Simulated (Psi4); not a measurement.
# BH2O (SMILES [BH]O): a chain of runs, part 2 of 2

Psi4 1.11.

## 3. Vibrational wavenumbers at UTPSS-D3(BJ)/pcseg-1 (density fitting) (run 2)

Input file run.py:

```python
import psi4

psi4.set_memory(1600000000)
psi4.set_num_threads(1)
psi4.set_output_file('bh2o.out', False)

geom = psi4.geometry("""
0 2
B     -0.012240    -0.503788     0.424463
O      0.120514     0.562548    -0.395510
H     -1.095601    -1.014376     0.569823
H      1.034809     0.903850    -0.446673
symmetry c1
""")

psi4.set_options(dict(reference='uks', t=400.0, rotational_symmetry_number=1))

energy_value, wavefunction = psi4.frequencies('tpss-d3bj/pcseg-1', molecule=geom, return_wfn=True)
print(f'total energy {energy_value:.8f} hartree = {energy_value * 27.211386:.5f} eV')
print('wavenumbers / cm^-1:', wavefunction.frequencies().np.round(1))
for k in ('ZPVE', 'ENTHALPY', 'GIBBS FREE ENERGY'):
    print(f'{k}: {psi4.variable(k):.8f} Eh')
```

Started as:

```bash
$ python run.py
```

bh2o.out, cut to the lines that bear on the results:

```text
[...]
  Running in c1 symmetry.
[...]
  Nuclear repulsion =   25.622579185865245
[...]
  Multiplicity = 2
[...]
  Nalpha       = 8
  Nbeta        = 7
[...]
    Number of basis functions: 38
[...]
   @DF-UKS iter   1:  -101.05721444662578   -3.05459e-01   1.73665e-02 DIIS/ADIIS
[...]
   @DF-UKS iter  11:  -101.23233431082932   -3.09797e-12   8.57945e-09 DIIS
[...]
   @S^2 Observed:                7.521501035E-01
[...]
  @DF-UKS Final Energy:  -101.23233431082932
   => Energetics <=
    Nuclear Repulsion Energy =             25.6203820132559663
    One-Electron Energy =                -188.0178431568398594
    Two-Electron Energy =                  74.5317869588927806
    DFT Exchange-Correlation Energy =     -13.3652628851378683
    Empirical Dispersion Energy =          -0.0013972410003479
    VV10 Nonlocal Energy =                  0.0000000000000000
    Total Energy =                       -101.2323343108293159
[...]
  -Total Gradient:
     Atom            X                  Y                   Z
    ------   -----------------  -----------------  -----------------
       1       -0.000044647250     0.000042070613    -0.000036556884
       2        0.000065676146    -0.000024326469     0.000042697273
       3       -0.000089105659    -0.000093032657     0.000045830942
       4        0.000044812818     0.000115059900    -0.000089372244
[...]
  ==> Harmonic Vibrational Analysis <==
[...]
  Freq [cm^-1]                 762.8517            862.2999           1100.1754
[...]
  IR activ [km/mol]            65.4021             77.3818             88.2282
[...]
  Freq [cm^-1]                1303.2793           2596.4349           3678.0794
[...]
  IR activ [km/mol]            138.9625            114.6448            100.1553
[...]
  Total E_0, Enthalpy at 0 [K]                                                         -101.20886234 [Eh]
[...]
  Total H, Enthalpy at  400.00 [K]                                                     -101.20321756 [Eh]
[...]
  Total G, Gibbs energy at  400.00 [K]                                                 -101.24046622 [Eh]
[...]
```

Standard output:

```text
total energy -101.23233458 hartree = -2754.67213 eV
wavenumbers / cm^-1: [ 762.9  862.3 1100.2 1303.3 2596.4 3678.1]
ZPVE: 0.02347224 Eh
ENTHALPY: -101.20321756 Eh
GIBBS FREE ENERGY: -101.24046622 Eh
```

It took 93 s on 1 thread of Intel Xeon 6975P-C (Granite Rapids), shared host; peak memory 0.46 GiB.

## 4. A single-point energy at UCCSD(T)/def2-TZVP (run 3)

Input file bh2o.xyz:

```xyz
4
BH2O
B     -0.012240    -0.503788     0.424463
O      0.120514     0.562548    -0.395510
H     -1.095601    -1.014376     0.569823
H      1.034809     0.903850    -0.446673
```

Input file run.py:

```python
import psi4

psi4.set_memory('1600 MB')
psi4.set_num_threads(1)
psi4.core.set_output_file('bh2o.out', False)

with open('bh2o.xyz') as f:
    atoms = ''.join(f.readlines()[2:])
m = psi4.geometry('0 2\n' + atoms + 'symmetry c1')

psi4.set_options({
    'basis': 'def2-TZVP',
    'reference': 'uhf',
    'scf_type': 'pk',
    'num_frozen_docc': 2,
})

E, wfn = psi4.energy("ccsd(t)", molecule=m, return_wfn=True)
print(f'ccsd(t) energy: {E:.10f} Eh')
for k, v in sorted(psi4.core.scalar_variables().items()):
    print(f'{k:45s} {v:18.10f}')
```

Started as:

```bash
$ python run.py
```

bh2o.out, cut to the lines that bear on the results:

```text
[...]
  Running in c1 symmetry.
[...]
  Nuclear repulsion =   25.622579185865245
[...]
  Multiplicity = 2
[...]
  Nalpha       = 8
  Nbeta        = 7
[...]
    Number of basis functions: 74
[...]
   @UHF iter   1:  -100.66059480772350   -8.20338e-01   5.57864e-03 DIIS/ADIIS
[...]
   @UHF iter  14:  -100.73091484322407   -2.38742e-12   5.50215e-09 DIIS
[...]
   @S^2 Observed:                7.537039267E-01
[...]
    Orbital Energies [Eh]
    ---------------------
    Alpha Occupied:
       1A    -20.595560     2A     -7.651326     3A     -1.384611
       4A     -0.777532     5A     -0.638166     6A     -0.581631
       7A     -0.551713     8A     -0.340412
    Alpha Virtual:
       9A      0.091198    10A      0.123196    11A      0.160573
      12A      0.187353    13A      0.231912    14A      0.270753
      15A      0.293917    16A      0.483119    17A      0.516442
      18A      0.520152    19A      0.522967    20A      0.613405
      21A      0.645065    22A      0.684525    23A      0.687875
      24A      0.734622    25A      0.857798    26A      0.893998
[...]
  @UHF Final Energy:  -100.73091484322407
   => Energetics <=
    Nuclear Repulsion Energy =             25.6225791858652450
    One-Electron Energy =                -188.1159035286453900
    Two-Electron Energy =                  61.7624094995560640
    Total Energy =                       -100.7309148432240704
  UHF NO Occupations:
  HONO-2 :    6  A 1.9994525
  HONO-1 :    7  A 1.9988933
[...]
 Multipole Moments:
 ------------------------------------------------------------------------------------
     Multipole            Electronic (a.u.)      Nuclear  (a.u.)        Total (a.u.)
 ------------------------------------------------------------------------------------
 L = 1.  Multiply by 2.5417464519 to convert [e a0] to [Debye]
 Dipole X            :          0.5963250           -0.0999977            0.4963273
 Dipole Y            :         -0.0817711            0.2729365            0.1911653
 Dipole Z            :          0.2099645           -0.2424489           -0.0324844
 Magnitude           :                                                    0.5328604
[...]
      * MP2 total energy                      = -101.046357465154273
[...]
      * CCSD total energy                     = -101.060606356536979
[...]
      * CCSD(T) total energy                     = -101.072039313404588
```

Wall time 14 s (1 thread of Intel Xeon 6975P-C (Granite Rapids), shared host); peak memory 0.52 GiB.

## 5. What came out

What follows sums up all 2 parts.

```
                                                                             quantity             value
                                 run 1, UTPSS-D3(BJ)/pcseg-1: total energy at the end     -101.23233 Eh
                                           run 1, UTPSS-D3(BJ)/pcseg-1: dipole moment            1.55 D
                      run 1, UTPSS-D3(BJ)/pcseg-1: HOMO energy (highest over α and β)          -4.58 eV
                       run 1, UTPSS-D3(BJ)/pcseg-1: LUMO energy (lowest over α and β)          -2.03 eV
                                       run 1, UTPSS-D3(BJ)/pcseg-1: dispersion energy      -3.67 kJ/mol
                                                    run 1, UTPSS-D3(BJ)/pcseg-1: ⟨S²⟩             0.752
                              run 2, UTPSS-D3(BJ)/pcseg-1: lowest harmonic wavenumber          763 cm⁻¹
                             run 2, UTPSS-D3(BJ)/pcseg-1: highest harmonic wavenumber         3678 cm⁻¹
                                       run 2, UTPSS-D3(BJ)/pcseg-1: zero-point energy       61.6 kJ/mol
  run 2, UTPSS-D3(BJ)/pcseg-1: ideal-gas entropy at 400 K (symmetry number 1 as used)  58.4 cal/(mol K)
                                              run 3, UCCSD(T)/def2-TZVP: total energy     -101.07204 Eh
run 3, UCCSD(T)/def2-TZVP: HOMO energy (Hartree–Fock orbitals) (highest over α and β)          -9.26 eV
 run 3, UCCSD(T)/def2-TZVP: LUMO energy (Hartree–Fock orbitals) (lowest over α and β)           2.26 eV
               run 3, UCCSD(T)/def2-TZVP: correlation energy (2 core orbitals frozen)        -341.1 mEh
                                            run 3, UCCSD(T)/def2-TZVP: (T) correction        -11.43 mEh
                         run 3, UCCSD(T)/def2-TZVP: ⟨S²⟩ of the reference determinant             0.754
                                             run 3, UCCSD(T)/def2-TZVP: T1 diagnostic             0.024
```

**Reading.** The optimisation (run 1, UTPSS-D3(BJ)/pcseg-1) took 5 steps and changed the energy by -0.123 eV. All 6 modes (run 2, UTPSS-D3(BJ)/pcseg-1) are real, so the shape is a minimum at this level. The triples (run 3, UCCSD(T)/def2-TZVP) make up 3.4 % of the correlation energy.
